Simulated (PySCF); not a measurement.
# NH3: NMR shifts at several levels of theory

How much do the NMR shifts of NH3 (`N`) depend on the level of theory, and what does each level cost?

Programs: PySCF 2.14.0, with density-fitted response routines of our own. Each step states its level of theory. These are calculated values for one molecule in the gas phase, unless marked as measured. Atoms count from 0, in the outputs and in this text.

### Step 1. The starting structure

4 atoms, charge 0, multiplicity 1; geometry from: GFN2-xTB.

Bonds of the start (Å): N0–H1 1.01, N0–H2 1.01, N0–H3 1.01.

### Step 2. Nuclear shieldings: X3LYP/6-311G**

What the job is given:

```
{"job": {"kind": "nmr", "xc": "X3LYP", "basis": "6-311G**", "pop": false}, "charge": 0, "multiplicity": 1}
N      0.005567     0.002694     0.269341
H      0.924501    -0.196064    -0.106804
H     -0.630350    -0.700539    -0.086466
H     -0.289484     0.898682    -0.098925
```

Level: GIAO X3LYP/6-311G** NMR shielding, non-relativistic, gas phase.

Started as:

```console
$ OMP_NUM_THREADS=1 python probes_run.py task.json out
```

This one command runs all jobs of the session in turn.

Log:

```text
coarse grid: 2928 points
cycle   1  E = -56.5140171751  dE = -6.853e-02  |g| = 4.160e-01  |ddm| = 1.129e+00
cycle   2  E = -56.4859132689  dE =  2.810e-02  |g| = 5.603e-01  |ddm| = 5.557e-01
cycle   3  E = -56.5511065978  dE = -6.519e-02  |g| = 1.813e-02  |ddm| = 3.144e-01
cycle   4  E = -56.5511688014  dE = -6.220e-05  |g| = 3.077e-03  |ddm| = 1.809e-02
cycle   5  E = -56.5511705557  dE = -1.754e-06  |g| = 1.915e-04  |ddm| = 2.302e-03
final grid: 27112 points
cycle   6  E = -56.5470147058  dE = -4.511e-06  |g| = 4.255e-03  |ddm| = 5.845e-03
cycle   7  E = -56.5470116819  dE =  3.024e-06  |g| = 5.780e-03  |ddm| = 5.094e-03
cycle   8  E = -56.5470181931  dE = -6.511e-06  |g| = 5.728e-05  |ddm| = 2.943e-03
cycle   9  E = -56.5470181939  dE = -7.779e-10  |g| = 1.283e-05  |ddm| = 5.688e-05
converged SCF energy = -56.5470181939

GIAO shielding tensors (ppm)
atom      isotropic    diamagn.    paramagn.     s11        s22        s33       span
  0 N      273.769     313.362     -39.593    230.165    295.561    295.582     65.417
  1 H       32.446      30.829       1.616     26.813     27.876     42.648     15.835
  2 H       32.442      30.829       1.613     26.811     27.873     42.643     15.832
  3 H       32.443      30.828       1.615     26.812     27.873     42.644     15.832
```

Wall time 0.4 s (1 thread, shared host).

Shifts follow as δ = σ(reference) − σ, with reference shieldings (ppm) from runs at the same level and on the same kind of geometry: 1H TMS 32.23, 15N NH3 273.8. The references are single molecules in the gas phase, so shifts against H2O, NH3, PH3, H3PO4 or CFCl3 are not on the usual liquid scales and can be off by tens of ppm. This molecule is itself the reference for 15N, where its shift is zero by definition. Atoms listed in one row are averaged.

| atoms | environment | σ (ppm) | δ (ppm) |
| --- | --- | --- | --- |
| H1, H2, H3 | hydrogen on a nitrogen | 32.44 | -0.21 |
| N0 | nitrogen bonded to 3 H | 273.8 | 0.0 |

### Step 3. Nuclear shieldings: PW91/6-311G**

What the job is given:

```
{"job": {"kind": "nmr", "xc": "PW91", "basis": "6-311G**", "pop": false}, "charge": 0, "multiplicity": 1}
N      0.005567     0.002694     0.269341
H      0.924501    -0.196064    -0.106804
H     -0.630350    -0.700539    -0.086466
H     -0.289484     0.898682    -0.098925
```

With the program's defaults for keys left out, this is: GIAO PW91/6-311G** NMR shielding, non-relativistic, gas phase.

Log:

```text
coarse grid: 2928 points
cycle   1  E = -56.4978729317  dE = -3.890e-02  |g| = 5.056e-01  |ddm| = 1.133e+00
cycle   2  E = -56.3885760432  dE =  1.093e-01  |g| = 8.633e-01  |ddm| = 8.303e-01
cycle   3  E = -56.5526773175  dE = -1.641e-01  |g| = 2.375e-02  |ddm| = 5.565e-01
cycle   4  E = -56.5527925812  dE = -1.153e-04  |g| = 5.257e-03  |ddm| = 2.786e-02
cycle   5  E = -56.5527980901  dE = -5.509e-06  |g| = 3.035e-04  |ddm| = 5.821e-03
final grid: 27112 points
cycle   6  E = -56.5463498155  dE = -8.444e-06  |g| = 6.533e-03  |ddm| = 1.014e-02
cycle   7  E = -56.5463336848  dE =  1.613e-05  |g| = 1.105e-02  |ddm| = 8.940e-03
cycle   8  E = -56.5463578975  dE = -2.421e-05  |g| = 1.923e-04  |ddm| = 5.860e-03
cycle   9  E = -56.5463579049  dE = -7.414e-09  |g| = 2.692e-05  |ddm| = 1.507e-04
cycle  10  E = -56.5463579050  dE = -1.496e-10  |g| = 1.065e-06  |ddm| = 2.960e-05
converged SCF energy = -56.5463579050

GIAO shielding tensors (ppm)
atom      isotropic    diamagn.    paramagn.     s11        s22        s33       span
  0 N      274.639     313.729     -39.090    230.027    296.935    296.955     66.928
  1 H       32.496      30.839       1.656     26.918     27.951     42.619     15.701
  2 H       32.493      30.839       1.654     26.916     27.947     42.614     15.698
  3 H       32.493      30.838       1.655     26.917     27.948     42.616     15.698
```

It took 0.4 s on 1 thread, shared host.

This run: δ N0 0.0, H1 -0.45 ppm (means over like atoms).

### Step 4. Shielding tensors: HF/6-31++G**

What the job is given:

```
{"job": {"kind": "nmr", "xc": "HF", "basis": "6-31++G**", "pop": false}, "charge": 0, "multiplicity": 1}
N      0.005567     0.002694     0.269341
H      0.924501    -0.196064    -0.106804
H     -0.630350    -0.700539    -0.086466
H     -0.289484     0.898682    -0.098925
```

With the program's defaults for keys left out, this is: GIAO HF/6-31++G** NMR shielding, non-relativistic, gas phase.

Log:

```text
final grid: 27112 points
cycle   1  E = -56.1878312366  dE = -1.553e-01  |g| = 2.240e-01  |ddm| = 1.349e+00
cycle   2  E = -56.1993930140  dE = -1.156e-02  |g| = 6.788e-02  |ddm| = 2.231e-01
cycle   3  E = -56.2004159623  dE = -1.023e-03  |g| = 2.258e-02  |ddm| = 5.368e-02
cycle   4  E = -56.2005584645  dE = -1.425e-04  |g| = 4.711e-03  |ddm| = 2.094e-02
cycle   5  E = -56.2005693741  dE = -1.091e-05  |g| = 8.900e-04  |ddm| = 8.216e-03
cycle   6  E = -56.2005702244  dE = -8.503e-07  |g| = 2.436e-04  |ddm| = 2.832e-03
cycle   7  E = -56.2005702964  dE = -7.199e-08  |g| = 3.431e-05  |ddm| = 8.276e-04
cycle   8  E = -56.2005702974  dE = -9.550e-10  |g| = 3.564e-06  |ddm| = 1.788e-04
converged SCF energy = -56.2005702974

GIAO shielding tensors (ppm)
atom      isotropic    diamagn.    paramagn.     s11        s22        s33       span
  0 N      272.411     317.094     -44.683    247.487    284.863    284.884     37.397
  1 H       31.668      30.506       1.163     25.776     26.706     42.523     16.746
  2 H       31.665      30.506       1.159     25.774     26.702     42.518     16.744
  3 H       31.666      30.505       1.161     25.775     26.703     42.519     16.745
```

Run time: 0.1 s. Hardware: 1 thread, shared host.

Key values: δ N0 0.0, H1 0.64 ppm (means over like atoms).

### Step 5. NMR shieldings: LDA/6-31++G**

What the job is given:

```
{"job": {"kind": "nmr", "xc": "LDA", "basis": "6-31++G**", "pop": false}, "charge": 0, "multiplicity": 1}
N      0.005567     0.002694     0.269341
H      0.924501    -0.196064    -0.106804
H     -0.630350    -0.700539    -0.086466
H     -0.289484     0.898682    -0.098925
```

Level: GIAO LDA/6-31++G** NMR shielding, non-relativistic, gas phase.

Log:

```text
coarse grid: 2928 points
cycle   1  E = -56.0409626531  dE = -5.278e-02  |g| = 4.673e-01  |ddm| = 1.371e+00
cycle   2  E = -55.8898420294  dE =  1.511e-01  |g| = 9.202e-01  |ddm| = 1.003e+00
cycle   3  E = -56.0911162892  dE = -2.013e-01  |g| = 2.659e-02  |ddm| = 6.712e-01
cycle   4  E = -56.0913044630  dE = -1.882e-04  |g| = 5.854e-03  |ddm| = 3.701e-02
cycle   5  E = -56.0913118113  dE = -7.348e-06  |g| = 1.008e-03  |ddm| = 1.065e-02
final grid: 27112 points
cycle   6  E = -56.0785426243  dE = -6.561e-06  |g| = 2.778e-03  |ddm| = 5.784e-03
cycle   7  E = -56.0785386236  dE =  4.001e-06  |g| = 5.094e-03  |ddm| = 4.688e-03
cycle   8  E = -56.0785442553  dE = -5.632e-06  |g| = 2.107e-04  |ddm| = 3.204e-03
cycle   9  E = -56.0785442652  dE = -9.919e-09  |g| = 1.463e-05  |ddm| = 2.852e-04
cycle  10  E = -56.0785442652  dE = -5.323e-11  |g| = 1.451e-06  |ddm| = 2.213e-05
converged SCF energy = -56.0785442652

GIAO shielding tensors (ppm)
atom      isotropic    diamagn.    paramagn.     s11        s22        s33       span
  0 N      277.495     319.890     -42.395    246.149    293.160    293.177     47.029
  1 H       31.412      30.365       1.048     25.788     26.347     42.102     16.314
  2 H       31.409      30.365       1.044     25.786     26.344     42.097     16.311
  3 H       31.410      30.364       1.046     25.787     26.344     42.099     16.312
```

It took 0.3 s on 1 thread, shared host.

This run: δ N0 0.0, H1 -0.06 ppm (means over like atoms).

### Step 6. Shielding tensors: PBE/6-31++G**

What the job is given:

```
{"job": {"kind": "nmr", "xc": "PBE", "basis": "6-31++G**", "pop": false}, "charge": 0, "multiplicity": 1}
N      0.005567     0.002694     0.269341
H      0.924501    -0.196064    -0.106804
H     -0.630350    -0.700539    -0.086466
H     -0.289484     0.898682    -0.098925
```

Method: GIAO PBE/6-31++G** NMR shielding, non-relativistic, gas phase.

Log:

```text
coarse grid: 2928 points
cycle   1  E = -56.4543639243  dE = -5.335e-02  |g| = 4.579e-01  |ddm| = 1.379e+00
cycle   2  E = -56.3115430754  dE =  1.428e-01  |g| = 8.892e-01  |ddm| = 9.792e-01
cycle   3  E = -56.5025624470  dE = -1.910e-01  |g| = 2.594e-02  |ddm| = 6.585e-01
cycle   4  E = -56.5027402729  dE = -1.778e-04  |g| = 5.579e-03  |ddm| = 3.477e-02
cycle   5  E = -56.5027470038  dE = -6.731e-06  |g| = 8.584e-04  |ddm| = 9.788e-03
final grid: 27112 points
cycle   6  E = -56.4888122798  dE =  8.934e-07  |g| = 9.000e-03  |ddm| = 9.940e-03
cycle   7  E = -56.4887686666  dE =  4.361e-05  |g| = 1.664e-02  |ddm| = 1.583e-02
cycle   8  E = -56.4888298518  dE = -6.119e-05  |g| = 2.315e-04  |ddm| = 1.057e-02
cycle   9  E = -56.4888298639  dE = -1.217e-08  |g| = 2.264e-05  |ddm| = 3.543e-04
cycle  10  E = -56.4888298641  dE = -1.307e-10  |g| = 1.229e-06  |ddm| = 2.391e-05
converged SCF energy = -56.4888298641

GIAO shielding tensors (ppm)
atom      isotropic    diamagn.    paramagn.     s11        s22        s33       span
  0 N      271.972     318.898     -46.926    240.742    287.577    287.596     46.854
  1 H       31.787      30.713       1.074     26.318     27.024     42.018     15.701
  2 H       31.783      30.713       1.070     26.316     27.021     42.014     15.698
  3 H       31.784      30.712       1.072     26.316     27.022     42.015     15.699
```

Wall time 0.4 s (1 thread, shared host).

This run: δ N0 0.0, H1 -0.02 ppm (means over like atoms).

### Step 7. Nuclear shieldings: BLYP/6-31++G**

What the job is given:

```
{"job": {"kind": "nmr", "xc": "BLYP", "basis": "6-31++G**", "pop": false}, "charge": 0, "multiplicity": 1}
N      0.005567     0.002694     0.269341
H      0.924501    -0.196064    -0.106804
H     -0.630350    -0.700539    -0.086466
H     -0.289484     0.898682    -0.098925
```

Level: GIAO BLYP/6-31++G** NMR shielding, non-relativistic, gas phase.

Log:

```text
coarse grid: 2928 points
cycle   1  E = -56.4988299557  dE = -4.619e-02  |g| = 4.722e-01  |ddm| = 1.386e+00
cycle   2  E = -56.3281373653  dE =  1.707e-01  |g| = 9.531e-01  |ddm| = 1.035e+00
cycle   3  E = -56.5500211440  dE = -2.219e-01  |g| = 2.798e-02  |ddm| = 7.089e-01
cycle   4  E = -56.5502372643  dE = -2.161e-04  |g| = 5.973e-03  |ddm| = 3.615e-02
cycle   5  E = -56.5502450312  dE = -7.767e-06  |g| = 9.537e-04  |ddm| = 1.051e-02
final grid: 27112 points
cycle   6  E = -56.5376362489  dE = -2.776e-06  |g| = 5.792e-03  |ddm| = 7.233e-03
cycle   7  E = -56.5376164967  dE =  1.975e-05  |g| = 1.105e-02  |ddm| = 1.038e-02
cycle   8  E = -56.5376434953  dE = -2.700e-05  |g| = 1.797e-04  |ddm| = 7.032e-03
cycle   9  E = -56.5376435028  dE = -7.471e-09  |g| = 1.886e-05  |ddm| = 2.529e-04
cycle  10  E = -56.5376435029  dE = -9.268e-11  |g| = 1.268e-06  |ddm| = 2.356e-05
converged SCF energy = -56.5376435029

GIAO shielding tensors (ppm)
atom      isotropic    diamagn.    paramagn.     s11        s22        s33       span
  0 N      268.959     318.492     -49.532    237.362    284.748    284.767     47.406
  1 H       31.866      30.780       1.086     26.491     27.245     41.861     15.370
  2 H       31.862      30.780       1.082     26.489     27.242     41.857     15.368
  3 H       31.863      30.779       1.084     26.489     27.242     41.858     15.368
```

Wall time 0.4 s (1 thread, shared host).

This run: δ N0 0.0, H1 0.07 ppm (means over like atoms).

[end of part 1 of 2]
